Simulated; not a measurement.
Geometry optimisation, UKS B3LYP/STO-3G.

Input file:

```yaml
crystal:
  periodic: [false, false, false]
  atoms:
    - { symbol: O, position_ang: [-1.0654, -0.454, 1.6466] }
    - { symbol: C, position_ang: [-0.3307, 0.4417, 1.2525] }
    - { symbol: "N", position_ang: [0.2586, 0.4549, 0.0248] }
    - { symbol: C, position_ang: [0.1231, -0.5715, -0.9157] }
    - { symbol: F, position_ang: [0.7956, -0.3151, -2.0279] }
    - { symbol: H, position_ang: [-0.0383, 1.3244, 1.8731] }
    - { symbol: H, position_ang: [0.9597, 1.1902, -0.2151] }
    - { symbol: H, position_ang: [-0.9702, -0.5843, -1.1951] }
    - { symbol: H, position_ang: [0.3562, -1.5326, -0.4603] }
magnetization:
  spin_polarized: true
basis:
  gaussian: { orbitals: STO-3G }
hamiltonian:
  xc: b3lyp
relax:
  f_tol: 0.02
  max_steps: 40
```

Run as:

```bash
$ dft run input.yaml --threads 1 --pin off --max-ram 2048MiB --backend cpu --events-out ev --progress --plain --runs-dir out
```

**Question.** Where does it end, and by what steps?

**Answer.** The forces met the threshold. Limits of this set-up: minimal basis. After 28 steps the energy has fallen by 0.856 eV; F5 moved furthest, 1.01 Å.

| step | energy less start (eV) | largest force component (eV/Å) | accepted |
| --- | --- | --- | --- |
| 0 | 0.0000 | 4.132 | yes |
| 1 | -0.5958 | 1.176 | yes |
| 2 | -0.5323 | 1.500 | no |
| 3 | -0.6562 | 0.355 | yes |
| 4 | -0.6660 | 0.299 | yes |
| 5 | -0.6835 | 0.308 | yes |
| 6 | -0.6871 | 0.182 | yes |
| 7 | -0.6886 | 0.021 | yes |
| 8 | -0.6916 | 0.095 | yes |
| 9 | -0.6939 | 0.150 | yes |
| 10 | -0.6970 | 0.150 | yes |
| 11 | -0.7047 | 0.745 | yes |
| 12 | -0.7230 | 0.476 | yes |
| 13 | -0.7594 | 0.353 | yes |
| 14 | -0.7660 | 0.315 | yes |
| 15 | -0.7905 | 0.737 | yes |
| 16 | -0.8111 | 0.404 | yes |
| 17 | -0.7742 | 0.819 | no |
| 18 | -0.8202 | 0.219 | yes |
| 19 | -0.8264 | 0.116 | yes |
| 20 | -0.8283 | 0.085 | yes |
| 21 | -0.8314 | 0.057 | yes |
| 22 | -0.8132 | 0.866 | no |
| 23 | -0.8381 | 0.124 | yes |
| 24 | -0.8452 | 0.360 | yes |
| 25 | -0.8515 | 0.269 | yes |
| 26 | -0.8201 | 0.784 | no |
| 27 | -0.8554 | 0.048 | yes |
| 28 | -0.8558 | 0.015 | yes |

```xyz
9
Properties=species:S:1:pos:R:3
O -1.663 0.151 1.187
C -0.506 0.624 1.159
N 0.554 0.140 0.301
C 0.196 -0.674 -0.903
F -0.111 0.123 -2.023
H -0.108 1.429 1.836
H 1.357 0.799 0.166
H -0.688 -1.289 -0.597
H 1.058 -1.350 -1.142
```

Whether the end is a true minimum wasn't checked by a vibrational analysis.

Time of the run: 68 s on 1 thread of AMD EPYC 7R43 64-Core Processor (Zen 3) (shared host), peak memory 0.18 GiB.
